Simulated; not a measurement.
**Worked example: correlation energy of C3H4, singlet**

Geometry: MP2(full)/6-31G*, from the G2/97 set.

```yaml
atoms:
  - { symbol: C, position_ang: [0.0000, 0.0000, 0.1552] }
  - { symbol: C, position_ang: [0.0000, 0.0000, 1.3734] }
  - { symbol: C, position_ang: [0.0000, 0.0000, -1.3062] }
  - { symbol: H, position_ang: [0.0000, 0.0000, 2.4391] }
  - { symbol: H, position_ang: [0.0000, 1.0211, -1.6959] }
  - { symbol: H, position_ang: [0.8843, -0.5106, -1.6959] }
  - { symbol: H, position_ang: [-0.8843, -0.5106, -1.6959] }
```

Basis cc-pVTZ. Only valence electrons are correlated (noble-gas cores frozen), which leaves 16 electrons in 143 orbitals. Prefix R: restricted or restricted open-shell reference.

Full CI isn't at hand for all of this; RCCSDT(Q) serves as the reference, and is uncertain by about the last step of the cluster series.

Runs differ by some tens of microhartree through their thresholds, so steps under 0.03 kcal/mol mean nothing.

```csv
level,total energy (hartree)
RHF,-115.906309
RMP2,-116.390018
RCCSD,-116.411310
RCCSD(T),-116.435348
RCCSDT,-116.435468
RCCSDT(Q),-116.437053
```

What is the correlation energy at RCCSDT(Q), and what share of it do RMP2 and RCCSD recover?

E(corr) = -116.437053 − (-115.906309) = -0.530744 hartree = -14.442 eV. RMP2: -0.483709 / -0.530744 = 91.14 %. RCCSD: -0.505001 / -0.530744 = 95.15 %.

By how many kcal/mol does RCCSD(T) miss RCCSDT(Q) (1 hartree = 627.509 kcal/mol), and which steps make up the rest?

-116.435348 − (-116.437053) = 0.001705 hartree = 1.07 kcal/mol. Steps: RCCSDT − RCCSD(T) = -0.08, RCCSDT(Q) − RCCSDT = -0.99 kcal/mol. Differences between like states or geometries often cancel part of this.

Time and hardware: 22 of the runs behind this (inputs of 7 atoms) took 2.8 to 48 s of wall time each (median 6 s), on 1 to 2 threads of AMD EPYC 7R13, plus one NVIDIA H100 GPU for 21 of the runs. Among them: CCSD(T)/cc-pVTZ, 6 s on one NVIDIA H100 GPU, with 2 threads; CCSDT(Q)/cc-pVTZ, 48 s on one NVIDIA H100 GPU, with 2 threads. The times give a sense of scale, and aren't a controlled comparison. The hosts and some GPUs were shared, so the times are rough. The program was a development build.
